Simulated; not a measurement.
in.yaml

```yaml
crystal:
  periodic: [false, false, false]
  atoms:
    - {symbol: Si, position_ang: [0.000000, 0.000000, 0.000000]}
    - {symbol: B, position_ang: [0.000000, 0.000000, 2.699000]}
basis:
  gaussian: {orbitals: cc-pVDZ}
magnetization: {spin_polarized: false, initial_magnetization: 1}
hamiltonian: {pseudopotentials: {relativity: none}}
correlation: {method: mp2, electrons: valence}
```

```sh
$ dft run in.yaml --threads 1 --pin off --events-out ev --progress --plain --max-ram 2393MiB
```

Output:

```
318 factors; integrals over basis functions are off by at most 1.3e-3 eV
mean field evaluation 1: about -8526.8105 eV, gradient 5.2e0 eV
mean field evaluation 2: about -8526.8318 eV, gradient 5.4e0 eV
mean field evaluation 4: about -8527.2910 eV, gradient 1.4e0 eV
mean field evaluation 8: about -8527.3339 eV, gradient 1.6e-1 eV
mean field evaluation 16: about -8522.6929 eV, gradient 1.6e1 eV
mean field evaluation 32: about -8527.3215 eV, gradient 1.3e0 eV
mean field evaluation 64: about -8525.7089 eV, gradient 1.1e0 eV
mean field evaluation 96: about -8526.4843 eV, gradient 1.1e0 eV
mean field evaluation 128: about -8525.2703 eV, gradient 4.9e0 eV
mean field -8527.33438105 eV, -313.3737584689 hartree, gradient 2.7e-6 eV, S^2 0.750000; 11 other end points of the search recorded, 0 dependent functions left out
mean field evaluation 160: about -8527.4532 eV, gradient 3.1e-1 eV
mean field evaluation 192: about -8528.0287 eV, gradient 3.1e-1 eV
mean field evaluation 224: about -8528.0586 eV, gradient 9.5e-2 eV
unrestricted determinant -8528.05902861 eV, -313.4003887753 hartree, S^2 1.8356
6 core orbitals not correlated: weight in the atoms' cores, before any rotation towards them, 1.000 or more for the frozen orbitals, at most 0.000 for the correlated occupied ones
reference -8527.33438105 eV, -313.3737584689 hartree; 4, 3 occupied and 22, 23 virtual orbitals, 318 factors
second order -3.06496598 eV of doubles, -0.05919286 eV of singles
Total energy: -8530.45853989 eV, -313.4885691886 hartree
```

Ran on 1 thread of Arm Neoverse V1, shared host: 0.82 s wall, 0.07 GiB peak host memory.
